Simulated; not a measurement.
Species: AlH3, charge 0, singlet. AlH3 (SMILES [AlH3]).
wB97X-D3(BJ)/def2-SVP geometry:
```
Al
H 1 1.5868
H 1 1.5868 2 120.00
H 1 1.5868 2 120.00 3 180.00
```
Charge 0, spin multiplicity 1.

Hartree-Fock and CCSD correlation energies in hartree. Radicals and triplets start from unrestricted determinants; spin-orbit coupling is neglected. Correlated methods leave the cores frozen. No relativity.

```json
[
 {"basis": "cc-pV(T+d)Z", "X": "3", "E(HF)": "-243.64595", "E(corr, CCSD)": "-0.11742"},
 {"basis": "cc-pV(Q+d)Z", "X": "4", "E(HF)": "-243.64889", "E(corr, CCSD)": "-0.12188"},
 {"basis": "cc-pV(5+d)Z", "X": "5", "E(HF)": "-243.64951", "E(corr, CCSD)": "withheld"}
]
```

Question: Fit E(corr) = E∞ + A/X³ to X = 3 and 4, predict X = 5, and compare with the run.

Answer: A = (-0.11742 - (-0.12188))/(1/27 - 1/64) = 0.2083; E∞ = -0.12188 - A/64 = -0.12513; at X = 5, E∞ + A/125 = -0.12347. The run gave -0.12304, 0.43 mEh above the prediction. The same form on X = 4 and 5 gives E∞ = -0.12426, 0.88 mEh above the first estimate.
